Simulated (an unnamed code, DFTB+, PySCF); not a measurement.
Energy of full hydrogenation, enthalpy at 298 K: 5 cases among organics with oxygen, in kcal/mol, species as SMILES. Each species takes up H2 until only one-heavy-atom hydrides (CH4, NH3, H2O, HF, SiH4 and the like) are left. Conventions: 6-31G* and kin with 6d, 5d where marked; dispersion terms only where a functional's name holds one; LANL2DZ all-electron up to Ne; non-relativistic; SCC-DFTB with the Slater-Koster set that CP2K ships; valence correlation only; spin-orbit terms left out. CBS marks a two-point X^-3 extrapolation of the correlation energy; Hartree-Fock from the larger set. The bracket is a focal-point correction in the basis named. Ab initio and DFT and DFTB rows: single points at B3LYP-D3(BJ) geometries (unnamed code), with unscaled harmonic terms from B3LYP/6-31G* (unnamed code) at its own minima.

Coupled cluster (unnamed code) is a level with limits of its own, used here on species with T1 under 0.025 (0.045 for open shells) and stable references: (a) RI-MP2/CBS(aug-cc-pVTZ,aug-cc-pVQZ)+[CCSD(T)-MP2]/aug-cc-pVTZ; (b) CCSD(T)/CBS(cc-pVTZ,cc-pVQZ).

```json
[
 {"species": "O=c1cc1", "atoms": "6", "coupled cluster": "-149.5 (a)", "difference of HF/6-31G* (unnamed code)": "-9.5", "difference of SCC-DFTB (DFTB+)": "-204.2", "difference of BP86/6-31G* (5d) (PySCF)": "19.9", "difference of B3LYP/6-31+G* (unnamed code)": "4.7", "difference of MP2/LANL2DZ (unnamed code)": "0.2", "difference of wB97M-V/def2-TZVPD (unnamed code)": "2.0", "difference of B2PLYP-D3(BJ)/def2-TZVPD (unnamed code + dftd3)": "5.8"},
 {"species": "C=CO", "atoms": "7", "coupled cluster": "-64.5 (a)", "difference of HF/6-31G* (unnamed code)": "-7.1", "difference of SCC-DFTB (DFTB+)": "-92.2", "difference of BP86/6-31G* (5d) (PySCF)": "8.4", "difference of B3LYP/6-31+G* (unnamed code)": "0.9", "difference of MP2/LANL2DZ (unnamed code)": "0.9", "difference of wB97M-V/def2-TZVPD (unnamed code)": "0.5", "difference of B2PLYP-D3(BJ)/def2-TZVPD (unnamed code + dftd3)": "1.9"},
 {"species": "O=C1CC1", "atoms": "8", "coupled cluster": "-116.2 (b)", "difference of HF/6-31G* (unnamed code)": "-8.0", "difference of SCC-DFTB (DFTB+)": "-156.3", "difference of BP86/6-31G* (5d) (PySCF)": "19.5", "difference of B3LYP/6-31+G* (unnamed code)": "4.5", "difference of MP2/LANL2DZ (unnamed code)": "3.5", "difference of wB97M-V/def2-TZVPD (unnamed code)": "2.7", "difference of B2PLYP-D3(BJ)/def2-TZVPD (unnamed code + dftd3)": "4.3"},
 {"species": "[C@H]1(OC1)C", "atoms": "10", "coupled cluster": "-88.4 (a)", "difference of HF/6-31G* (unnamed code)": "-7.8", "difference of SCC-DFTB (DFTB+)": "-130.5", "difference of BP86/6-31G* (5d) (PySCF)": "15.9", "difference of B3LYP/6-31+G* (unnamed code)": "2.2", "difference of MP2/LANL2DZ (unnamed code)": "-6.9", "difference of wB97M-V/def2-TZVPD (unnamed code)": "1.6", "difference of B2PLYP-D3(BJ)/def2-TZVPD (unnamed code + dftd3)": "1.6"},
 {"species": "CCOC=O", "atoms": "11", "coupled cluster": "-75.6 (a)", "difference of HF/6-31G* (unnamed code)": "4.9", "difference of SCC-DFTB (DFTB+)": "-156.3", "difference of BP86/6-31G* (5d) (PySCF)": "31.3", "difference of B3LYP/6-31+G* (unnamed code)": "11.5", "difference of MP2/LANL2DZ (unnamed code)": "2.5", "difference of wB97M-V/def2-TZVPD (unnamed code)": "2.9", "difference of B2PLYP-D3(BJ)/def2-TZVPD (unnamed code + dftd3)": "5.7"}
]
```

| level | cases | mean signed difference | mean absolute difference | median absolute difference | largest absolute difference |
|---|---|---|---|---|---|
| HF/6-31G* (unnamed code) | 5 | -5.50 | 7.46 | 7.80 | 9.5 |
| SCC-DFTB (DFTB+) | 5 | -147.90 | 147.90 | 156.30 | 204.2 |
| BP86/6-31G* (5d) (PySCF) | 5 | 19.00 | 19.00 | 19.50 | 31.3 |
| B3LYP/6-31+G* (unnamed code) | 5 | 4.76 | 4.76 | 4.50 | 11.5 |
| MP2/LANL2DZ (unnamed code) | 5 | 0.04 | 2.80 | 2.50 | 6.9 |
| wB97M-V/def2-TZVPD (unnamed code) | 5 | 1.94 | 1.94 | 2.00 | 2.9 |
| B2PLYP-D3(BJ)/def2-TZVPD (unnamed code + dftd3) | 5 | 3.86 | 3.86 | 4.30 | 5.8 |

HF/6-31G* lies above in 1 of 5 cases and within 2 kcal/mol in 0; mean signed difference -5.50 kcal/mol, mean absolute 7.46 kcal/mol (8.20 over the 3 cases of up to 8 atoms, 6.35 over the larger). These figures hold for the species listed.

How the rows were picked: cases drawn at random among the computed members of the class with clean coupled-cluster diagnostics. The batch they came from held 24 cases of this property in the class: 19 with a tabulated value, 5 with clean coupled cluster alone, 0 with neither, which enter no statistics. The levels are drawn from those run on every case listed, the commonest habits more often. No case is left out for the size of its miss. Left out are saddle points of the reference geometry, anions that the best level run finds unbound, excited spin states, species near biochemistry, 298 K rows of species without real B3LYP wavenumbers, cases with under five habitual levels, runs that failed or that the program found above a lower state of the same kind, table entries that another table contradicts, and a share of species set aside by lot.
